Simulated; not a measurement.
The first iterations of a band of BClH$_{2}$O (5 atoms, charge 0, multiplicity 1).

Theory: RKS revPBE-D4/def2-TZVP.

```json
{
  "movable images": "7",
  "climbing image": "yes",
  "spring": "5.0 eV/Å²",
  "optimiser": "quadratic models (default)",
  "start path": "through a guess of the saddle point",
  "force threshold": "0.05 eV/Å",
  "iteration limit": "60",
  "end points": "relaxed"
}
```

Initial state:

```xyz
5
Properties=species:S:1:pos:R:3
B 0.374 -0.013 0.065
O 0.557 -0.122 1.405
H -0.280 -0.211 1.896
H 1.323 0.102 -0.653
Cl -1.257 -0.037 -0.651
```

Final state:

```xyz
5
Properties=species:S:1:pos:R:3
B -0.086 -0.396 -1.007
O 0.748 0.366 1.477
H 0.493 -0.439 1.962
H 1.287 0.023 0.736
Cl -1.725 0.165 -1.106
```

| iteration | highest image above the first end (eV) | largest band force component (eV/Å) |
| --- | --- | --- |
| 1 | 5.889 | 6.390 |
| 2 | 4.684 | 4.389 |
| 3 | 4.458 | 2.146 |
| 4 | 4.570 | 1.110 |
| 5 | 4.551 | 0.673 |
| 6 | 4.479 | 0.769 |

Task: Does the band converge within its limit, and where does its top end?

Result: The run converged. It ended after 19 iterations with the highest image 4.520 eV above the first end. The profile has 2 maxima (images 1, 5) with wells between them (image 2): this band takes more than one step, which may be the mechanism or a detour left from its start path. Neighbouring images differ by up to 2.7 eV, so the band resolves the path poorly. A vibrational analysis at the climbing image gives one clearly imaginary mode, 1192i cm⁻¹: a first-order saddle point. The orbitals stay closed-shell, which can raise the energy where a bond breaks towards radicals; this wasn't checked here.

Time of the run: 2.5 min on 2 threads of Intel(R) Xeon(R) Platinum 8259CL CPU @ 2.50GHz (Skylake/Cascade Lake) (shared host), peak memory 0.17 GiB.
